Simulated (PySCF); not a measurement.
Molecule: SMILES Cl[SiH3], ClH3Si.

Geometry:
| atom | x (Å) | y (Å) | z (Å) |
| --- | --- | --- | --- |
| Si1 | -0.120 | -0.005 | -0.011 |
| Cl2 | 1.943 | 0.102 | 0.063 |
| H3 | -0.516 | -1.024 | -1.023 |
| H4 | -0.659 | 1.329 | -0.395 |
| H5 | -0.631 | -0.396 | 1.332 |

Spin–spin couplings on one PBE0-D3(BJ)/def2-SVP geometry, PySCF 2.14.0 with density-fitted response routines, gas phase, non-relativistic, equivalent pairs averaged; isotopes 29Si, 1H; basis pcJ-1.

How do the couplings (Hz) change with the functional? Times are CPU seconds on shared hosts with different chips, so compare them loosely; the GGAs took longer than the global hybrids here, which isn't the general rule, and the cause wasn't traced.

Answers


| functional | functions | 1J(Si1,H3) | 2J(H3,H4) | core-s |
| --- | --- | --- | --- | --- |
| HF | 92 | -291.6 | 9.6 | 2.9 |
| LDA | 92 | -202.8 | 9.3 | 3 |
| PBE | 92 | -224.0 | 10.0 | 4.5 |
| KT2 | 92 | -255.0 | 13.0 | 5 |
| B3LYP | 92 | -250.9 | 14.1 | 3.2 |
| PBE0 | 92 | -233.4 | 9.6 | 4.4 |
| B97-2 | 92 | -245.1 | 10.4 | 3.1 |
| BHandHLYP | 92 | -265.4 | 14.8 | 3.4 |
| CAM-B3LYP | 92 | -247.4 | 14.3 | 4 |

Hardware for the timed runs behind this: one thread of Intel Xeon Platinum 8375C (where recorded). Some machines were shared with other jobs.
